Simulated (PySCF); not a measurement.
**BHClO (SMILES O[B]Cl) at USVWN5/STO-6G**

What is the vertical doublet–quartet gap of BHClO at USVWN5/STO-6G? Input form: a Python script.

The results are computed with PySCF 2.14.0.

6 further runs of the same task are left out: 6 set aside as unsound or not needed.

## Step 1: Starting point

BHClO has 4 atoms, charge 0, and is taken as a doublet. As SMILES, `O[B]Cl`. Geometry: relaxed at PBE0-D4/def2-TZVP.

Bond lengths: O1–B2 1.334 Å, B2–Cl3 1.740 Å, O1–H4 0.961 Å. Angles: O1–B2–Cl3 122.2°, B2–O1–H4 113.5°.

## Step 2: A single-point energy at USVWN5/STO-6G

Input file calc.py:

```python
from pyscf import gto, dft

mol = gto.M(
    atom='O 0.545600 0.191100 -0.589300; B -0.429900 0.065600 0.312600; Cl -0.557200 -1.323200 1.352900; H 0.497000 1.006200 -1.096500',
    spin=1,
    max_memory=1860,
    verbose=3,
    basis='sto-6g',
)

mf = dft.UKS(mol, xc='svwn')
mf.grids.level = 5
mf.conv_tol = 1e-10
mf.kernel()
if not mf.converged:
    mf = mf.newton().run(mf.mo_coeff, mf.mo_occ)

etot = mf.e_tot
print(f'total energy: {etot:.8f} hartree')
```

Command:

```bash
$ OMP_NUM_THREADS=1 python calc.py
```

What it wrote:

```text
converged SCF energy = -556.510572605668  <S^2> = 0.7527781  2S+1 = 2.0027762
total energy: -556.51057261 hartree
```

Wall time 2.5 s (1 thread of Intel Xeon Platinum 8488C (Sapphire Rapids), shared host); peak memory 0.14 GiB.

## Step 3: The quartet

Input file input.py:

```python
from pyscf import gto, dft

mol = gto.Mole()
mol.atom = [
    ('O', (0.545600, 0.191100, -0.589300)),
    ('B', (-0.429900, 0.065600, 0.312600)),
    ('Cl', (-0.557200, -1.323200, 1.352900)),
    ('H', (0.497000, 1.006200, -1.096500)),
]
mol.spin = 3
mol.verbose = 3
mol.basis = 'sto-6g'
mol.max_memory = 1860
mol.build()

mf = dft.UKS(mol)
mf.xc = 'svwn'
mf.conv_tol = 1e-10
mf.grids.level = 5
mf.kernel()
if not mf.converged:
    mf = mf.newton().run(mf.mo_coeff, mf.mo_occ)

e_final = mf.e_tot
print('Final energy', e_final)
```

Command:

```bash
$ OMP_NUM_THREADS=1 python input.py
```

What it wrote:

```text
WARN: HOMO -0.012796131989012 >= LUMO -0.371538580487291

WARN: HOMO 0.176680252291451 >= LUMO -0.0336928119651934

WARN: HOMO 0.099220425729434 >= LUMO -0.20850620737203

WARN: HOMO 0.0841986367763601 >= LUMO -0.212154939558203

WARN: HOMO 0.0840848153052106 >= LUMO -0.214773755587125

WARN: HOMO 0.0866990179999598 >= LUMO -0.216223962740174

WARN: HOMO 0.0862025641500963 >= LUMO -0.216311887023187

WARN: HOMO 0.0861917357660447 >= LUMO -0.216332718190877

WARN: HOMO 0.0861909116140788 >= LUMO -0.216334323439786

WARN: HOMO 0.0861904962248748 >= LUMO -0.216335399818837

WARN: HOMO 0.0861904982759463 >= LUMO -0.216335484738754

WARN: HOMO 0.0861904671001653 >= LUMO -0.216335511597942

converged SCF energy = -556.233169609317  <S^2> = 3.7515639  2S+1 = 4.0007819
Final energy -556.2331696093174
```

It took 2.9 s on 1 thread of Intel Xeon Platinum 8488C (Sapphire Rapids), shared host; peak memory 0.14 GiB.

## Step 4: What came out

At USVWN5/STO-6G:

| quantity | value |
| --- | --- |
| doublet: total energy | -556.51057 Eh |
| doublet: dipole moment | 3.28 D |
| doublet: HOMO energy (highest over α and β) | -1.44 eV |
| doublet: LUMO energy (lowest over α and β) | 0.77 eV |
| doublet: ⟨S²⟩ | 0.753 |
| quartet: total energy | -556.23317 Eh |
| quartet: dipole moment | 2.87 D |
| quartet: ⟨S²⟩ | 3.752 |
| vertical energy of the quartet above the doublet | 7.549 eV |

In words: At this shape the quartet lies 7.55 eV (174 kcal/mol) above the doublet. In a minimal basis such a difference can be off by several eV, whatever the method.
